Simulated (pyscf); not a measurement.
6 gas-phase steps of one pattern: elimination on the singlet surface, C–F + O–Si broken and F–Si formed. Optimised with ωB97X-D3(BJ)/def2-SVP in PySCF. Electronic energies in kcal/mol, from the reactant's lowest minimum found; ΔE‡ at ωB97M-D3(BJ)/def2-TZVP, beside the barrier at B3LYP-D3(BJ)/def2-TZVP on the same structures. Rows were drawn at random from the steps of this pattern with a verified saddle, stable references and no exit in the data more than 5 kcal/mol lower.

```csv
row,step,ΔE‡(B3LYP-D3(BJ)),ΔE‡
1,F–CH(F)–O–Si(F)(F)–F (SMILES FC(F)O[Si](F)(F)F) -> O=CH–F (SMILES O=CF) + F–Si(F)(F)–F (SMILES F[Si](F)(F)F),27.6,27.6
2,HO–Si(OH)(OH)–O–CH(F)–F (SMILES O[Si](O)(O)OC(F)F) -> O=CH–F (SMILES O=CF) + HO–Si(OH)(OH)–F (SMILES O[Si](O)(O)F),32.9,32.0
3,F–CH(F)–O–SiH₃ (SMILES FC(F)O[SiH3]) → O=CH–F (SMILES O=CF) + F–SiH₃ (SMILES F[SiH3]),30.9,?
4,F–C(F)(F)–O–Si(F)(F)–F (SMILES FC(F)(F)O[Si](F)(F)F) -> O=C(F)–F (SMILES O=C(F)F) + F–Si(F)(F)–F (SMILES F[Si](F)(F)F),29.5,29.9
5,HO–Si(OH)(OH)–O–C(F)(F)–F (SMILES O[Si](O)(O)OC(F)(F)F) → O=C(F)–F (SMILES O=C(F)F) + HO–Si(OH)(OH)–F (SMILES O[Si](O)(O)F),33.3,32.6
6,F–C(F)(F)–O–SiH₃ (SMILES FC(F)(F)O[SiH3]) -> O=C(F)–F (SMILES O=C(F)F) + F–SiH₃ (SMILES F[SiH3]),32.3,32.2
```

### Question
Fit ΔE‡ = a + b·ΔE‡(B3LYP-D3(BJ)) to the other rows and predict row 3.

### Answer
Over the 5 complete rows the means are +31.1 (ΔE‡(B3LYP-D3(BJ))) and 30.9 (ΔE‡); least squares gives b = 0.84 and a = 4.7 kcal/mol, with residuals of 0.3 kcal/mol (root mean square; largest 0.4, row 4). For row 3: 4.7 + 0.84 × (+30.9) = 30.7 kcal/mol. The computed barrier is 30.7 kcal/mol, on the line. The line follows these rows closely. Each barrier is that of the saddle found.
